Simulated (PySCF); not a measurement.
# One shape, several levels: [NO2]+ (SMILES O=[N+]=O)

Aim: a comparison of 6 runs (HF/STO-3G, CAM-B3LYP/def2-TZVPPD, M06-2X/def2-TZVPPD, M06-L/def2-TZVPPD, TPSS/def2-TZVPPD, SCS-MP2/def2-TZVPPD) of [NO2]+. 

Program for the calculation: PySCF 2.14.0.

3 further runs of the same task are left out: 3 set aside as unsound or not needed. Runs told in other sessions of the task aren't counted.

### Step 1. The structure to begin with

[NO2]+: 3 atoms, total charge +1, spin state singlet. As SMILES, `O=[N+]=O`. One bond was lengthened or shortened from a relaxed shape.

Bond lengths: O1–N2 1.636 Å, N2–O3 1.091 Å. Angles: O1–N2–O3 180.0°.

### Step 2. The energy at HF/STO-3G (run 1)

Contents of run.py:

```python
from pyscf import gto, scf

mol = gto.Mole()
mol.atom = '''
O   -0.844774   1.366756  -0.308992
N   -0.000010  -0.000010   0.000000
O    0.563210  -0.911180   0.206000
'''
mol.max_memory = 1860
mol.charge = 1
mol.verbose = 3
mol.basis = 'sto-3g'
mol.spin = 0
mol.build()

myscf = scf.RHF(mol)
myscf.conv_tol = 1e-10
myscf.kernel()
if not myscf.converged:
    myscf = myscf.newton().run(myscf.mo_coeff, myscf.mo_occ)

energy = myscf.e_tot
print(f'total energy: {energy:.8f} hartree')
```

Launch:

```sh
$ OMP_NUM_THREADS=1 python run.py
```

The program printed:

```text
converged SCF energy = -200.872046713872
total energy: -200.87204671 hartree
```

Run time: 0.66 s. Hardware: 1 thread of Arm Neoverse V1, shared host; peak memory 0.099 GiB.

### Step 3. The energy at CAM-B3LYP/def2-TZVPPD (run 2)

Contents of calc.py:

```python
from pyscf import gto, dft

molecule = gto.M(
    atom='''
O     -1.596391     2.582795    -0.583910
N     -0.000019    -0.000019     0.000000
O      1.064313    -1.721881     0.389284
''',
    unit='bohr',
    max_memory=1860,
    verbose=3,
    basis='def2-tzvppd',
    charge=1,
)

calc0 = dft.RKS(molecule)
calc0.xc = 'cam-b3lyp'
calc0.grids.level = 5
calc0.conv_tol = 1e-10
calc0.kernel()
if not calc0.converged:
    calc0 = calc0.newton().run(calc0.mo_coeff, calc0.mo_occ)

energy = calc0.e_tot
print(f'total energy: {energy:.8f} hartree')
```

Launch:

```sh
$ OMP_NUM_THREADS=1 python calc.py
```

The program printed:

```text
converged SCF energy = -204.576563133341
total energy: -204.57656313 hartree
```

It took 26 s on 1 thread of Arm Neoverse V1, shared host; peak memory 0.61 GiB.

Runs 3 to 5 aren't shown in full; the table further down has their settings and results.

### Step 4. A single-point energy at SCS-MP2/def2-TZVPPD (run 6)

Contents of run.py:

```python
from pyscf import gto, mp

molecule = gto.M(
    atom='''
O     -1.596391     2.582795    -0.583910
N     -0.000019    -0.000019     0.000000
O      1.064313    -1.721881     0.389284
''',
    basis='def2-tzvppd',
    unit='bohr',
    max_memory=1860,
    spin=0,
    verbose=4,
    charge=1,
)

hf = molecule.RHF()
hf.conv_tol = 1e-10
hf.kernel()
if not hf.converged:
    hf = hf.newton().run(hf.mo_coeff, hf.mo_occ)

pt = mp.MP2(hf, frozen=3).run()
e_tot = hf.e_tot + 1.2 * pt.e_corr_os + pt.e_corr_ss / 3
print('Final energy', e_tot)
```

Launch:

```sh
$ OMP_NUM_THREADS=1 python run.py
```

The program printed:

```text
PySCF version 2.14.0

[INPUT] num. atoms = 3
[INPUT] num. electrons = 22
[INPUT] charge = 1
[INPUT] spin (= nelec alpha-beta = 2S) = 0
[INPUT] symmetry False subgroup None
[INPUT] Mole.unit = bohr
[INPUT] Symbol           X                Y                Z      unit          X                Y                Z       unit  Magmom
[INPUT]  1 O     -0.844773736918   1.366756254478  -0.308991865228 AA   -1.596391000000   2.582795000000  -0.583910000000 Bohr   0.0
[INPUT]  2 N     -0.000010054367  -0.000010054367   0.000000000000 AA   -0.000019000000  -0.000019000000   0.000000000000 Bohr   0.0
[INPUT]  3 O      0.563210184886  -0.911180185116   0.206000221376 AA    1.064313000000  -1.721881000000   0.389284000000 Bohr   0.0

[... 52 lines left out ...]
converged SCF energy = -203.639829269492
[... 1 line left out ...]
******** <class 'pyscf.mp.mp2.RMP2'> ********
nocc = 8, nmo = 114
frozen orbitals 3
E(RMP2) = -204.266377582417  E_corr = -0.626548312925487
E(SCS-RMP2) = -204.253407840167  E_corr = -0.613578570675463
E_corr(same-spin) = -0.15955315942514
E_corr(oppo-spin) = -0.466995153500347
Final energy -204.25340784016714
```

Run time: 4.2 s. Hardware: 1 thread of Arm Neoverse V1, shared host; peak memory 0.34 GiB.

### Step 5. All runs side by side

| run | level | integration grid | frozen core orbitals | energy (Eh) | HOMO energy (eV) | LUMO energy (eV) | HOMO–LUMO gap (eV) | wall time |
| --- | --- | --- | --- | --- | --- | --- | --- | --- |
| 1 | HF/STO-3G | – | – | -200.872047 | -19.74 | -7.42 | 12.32 | 0.66 s |
| 2 | CAM-B3LYP/def2-TZVPPD | 5 | – | -204.576563 | -20.02 | -11.61 | 8.42 | 26 s |
| 3 | M06-2X/def2-TZVPPD | 5 | – | -204.559080 | -20.06 | -11.54 | 8.52 | 32 s |
| 4 | M06-L/def2-TZVPPD | 5 | – | -204.648709 | -17.19 | -14.07 | 3.12 | 32 s |
| 5 | TPSS/def2-TZVPPD | 5 | – | -204.708769 | -17.19 | -14.56 | 2.63 | 33 s |
| 6 | SCS-MP2/def2-TZVPPD | – | 3 | -204.253408 | -22.79 | -8.09 | 14.70 | 4.2 s |

### Step 6. What came out

| quantity | value |
| --- | --- |
| run 6: total energy | -204.25341 Eh |
| run 6: HOMO energy (Hartree–Fock orbitals) | -22.79 eV |
| run 6: LUMO energy (Hartree–Fock orbitals) | -8.09 eV |
| run 6: HOMO–LUMO gap (Hartree–Fock orbitals) | 14.70 eV |
| run 6: correlation energy (3 core orbitals frozen) | -613.6 mEh |

In words: Over runs 1, 2, 3, 4, 5 the HOMO–LUMO gap runs from 2.63 eV (TPSS/def2-TZVPPD) to 12.32 eV (HF/STO-3G). The two ends differ in method and basis. Totals of different functionals can't be ranked against each other. In run 1 the basis is minimal, so the values are rough. All runs together took 2.1 min, the longest 33 s.
